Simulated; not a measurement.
Input for the program: R-RI-MP2/aug-cc-pVTZ on CHF3 (SMILES FC(F)F) with ghost functions, monomers drawn apart or pushed together. Files ending in .json are basis or fitting sets from the Basis Set Exchange.

Input:
```yaml
crystal:
  periodic: [false, false, false]
  atoms:
    - {symbol: F, position_ang: [1.29898991, 0.49962801, 4.12919306]}
    - {symbol: C, position_ang: [0.07591157, 0.12229112, 3.71328213]}
    - {symbol: F, position_ang: [-0.81377909, 1.01910244, 4.17750060]}
    - {symbol: F, position_ang: [-0.20374479, -1.06755985, 4.27664776]}
    - {symbol: H, position_ang: [0.03517261, 0.05856150, 2.62384750]}
basis:
  gaussian:
    orbitals: aug-cc-pVTZ
    fitting: {mean_field: def2-universal-JKFIT, correlation: aug-cc-pVTZ-RIFIT.json}
    ghost_atoms:
      - {symbol: N, position_ang: [-0.07332316, -0.09997725, 0.02944916]}
      - {symbol: H, position_ang: [0.71954927, -0.60629838, -0.34933041]}
      - {symbol: H, position_ang: [-0.91135449, -0.58099922, -0.27843413]}
      - {symbol: H, position_ang: [-0.07790056, 0.81735182, -0.40294962]}
magnetization: {spin_polarized: false}
correlation: {method: mp2, electrons: outside_noble_gas}
scf: {lower_state_search: off}
```

It printed:

```
WARN dft: RAYON_NUM_THREADS=1 ignored (pool sized by the plan → 1); use --threads N
Functional definition: HF
these checks for a lower state are left out or cut short: stability, starts, cluster_reference, orbital_swaps, neighbouring_geometries, increment
integrals: 0.37 GiB planned
455 factors; integrals over basis functions are off by at most 9.7e-1 eV
mean field: 0.60 GiB planned
mean field evaluation 1: about -9165.0763 eV, gradient 4.0e1 eV
mean field evaluation 2: about -9166.9630 eV, gradient 2.5e1 eV
mean field evaluation 4: about -9167.7676 eV, gradient 7.0e-1 eV
mean field -9167.76968676 eV, -336.9093218509 hartree, gradient 1.3e-6 eV, S^2 0.000000; 0 other end points of the search recorded, 0 dependent functions left out
4 core orbitals not correlated
714 factors; their error is unknown
reference -9167.76968676 eV, -336.9093218509 hartree; 13, 13 occupied and 305, 305 virtual orbitals, 714 factors
second order -25.48898944 eV of doubles, -0.00000000 eV of singles
Total energy: -9193.25867620 eV, -337.8460249357 hartree
Checks for a lower state left out: stability, starts, cluster_reference, orbital_swaps, neighbouring_geometries, increment
```

The run converged.

Cost: around 4 core-seconds (rough).
